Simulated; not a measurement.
Program: an electronic-structure code. Geometries: PBE0-D4/def2-TZVP. ΔE: electronic, gas phase. CBS: MP2 limit from def2 TZ/QZ plus the TZ coupled-cluster correction, frozen cores. Functionals use def2-TZVPP. B3LYP here is the variant with VWN-RPA as its local correlation; programs differ in this. One conformer a species, not always the lowest.

`CCNCC` → `CCCCN`  (isomerisation)

```csv
level,ΔE (kJ/mol),difference from CCSD(T)/CBS
PBE-D4,-18.5,4.0
r2SCAN-D4,-19.2,3.3
B3LYP-D4,-18.2,4.3
ωB97X-V,-19.9,2.6
ωB97M-V,-21.5,1.0
B2PLYP,-18.8,3.7
r2SCAN,-18.9,3.6
HF/def2-TZVPP,-16.6,5.9
MP2/def2-TZVPP,-24.0,-1.5
CCSD/def2-TZVPP,-22.1,0.4
CCSD(T)/def2-TZVPP,-22.1,0.4
HF/def2-QZVPP,-16.3,6.2
MP2/def2-QZVPP,-24.2,-1.7
SCS-MP2/def2-QZVPP,-22.3,0.2
HF/CBS(def2),-16.3,6.2
MP2/CBS(def2),-24.4,-1.9
CCSD(T)/CBS,-22.5,0
```

Largest T1 diagnostic among the species: 0.009.

In def2-TZVPP, CCSD(T) changes the Hartree–Fock value by −5.5 kJ/mol (the triples alone add −0.0 kJ/mol) and MP2 changes it by −7.4 kJ/mol.

CCSD(T)/CBS has its own doubt, a few kJ/mol and more with outer-core shells, so smaller differences from it don't rank the levels.

Wall-clock times of runs on species here (16 atoms): PBE-D4/def2-TZVPP single point (2 runs), 1.8 to 3.4 s each; CCSD(T)/def2-TZVPP single point (2 runs), 2.9 to 18 min each. They ran on 4 threads of Arm Neoverse V2 or Intel Xeon 6975P-C. The hosts were shared with other jobs. The program was a development build.
